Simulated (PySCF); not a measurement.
Molecule: SMILES [NH3+][BH2-]Cl, BClH$_{5}$N.

Atoms are numbered as in `[NH3+:1][BH2-:2][Cl:3]`; H(Xn) means a hydrogen on atom n.

Spin–spin couplings on one PBE0-D3(BJ)/def2-SVP geometry, PySCF 2.14.0 with density-fitted response routines, gas phase, non-relativistic, equivalent pairs averaged; isotopes $^{11}$B, $^{1}$H, $^{15}$N; basis pcJ-1.

How do the couplings (Hz) change with the functional? Times are CPU seconds on shared hosts with different chips, so compare them loosely.

Results:


| functional | functions | $^{1}J$(B2,H(B2)) | $^{1}J$(N1,H(N1)) | $^{1}J$(N1,B2) | $^{2}J$(H(N1),H(N1)) | $^{2}J$(H(B2),H(B2)) | $^{2}J$(B2,H(N1)) | $^{3}J$(H(N1),H(B2)) | core-s |
| --- | --- | --- | --- | --- | --- | --- | --- | --- | --- |
| HF | 135 | 148.2 | -91.7 | -9.4 | -27.6 | -10.7 | -6.4 | 6.3 | 6.1 |
| LDA | 135 | 99.4 | -57.5 | 0.4 | -6.6 | -2.0 | -1.1 | 4.8 | 5 |
| PBE | 135 | 122.8 | -65.6 | -2.1 | -9.2 | -4.1 | -2.1 | 5.7 | 9.6 |
| KT2 | 135 | 129.1 | -70.1 | 1.6 | -14.6 | -4.5 | -2.0 | 7.1 | 9.8 |
| B3LYP | 135 | 133.1 | -72.4 | -3.2 | -11.5 | -3.4 | -2.5 | 5.9 | 9.4 |
| PBE0 | 135 | 125.3 | -69.3 | -3.2 | -11.8 | -5.1 | -2.7 | 5.5 | 11 |
| B97-2 | 135 | 128.8 | -66.5 | -5.6 | -11.0 | -3.6 | -2.5 | 5.3 | 11 |
| BHandHLYP | 135 | 140.4 | -79.2 | -5.1 | -15.5 | -4.2 | -3.6 | 5.9 | 12 |
| CAM-B3LYP | 135 | 129.5 | -72.1 | -3.0 | -11.9 | -3.4 | -2.5 | 5.7 | 15 |

Hardware used for the timed runs behind this: one thread of Arm Neoverse V1 or Arm Neoverse V2 (where recorded). Some machines were shared with other jobs.
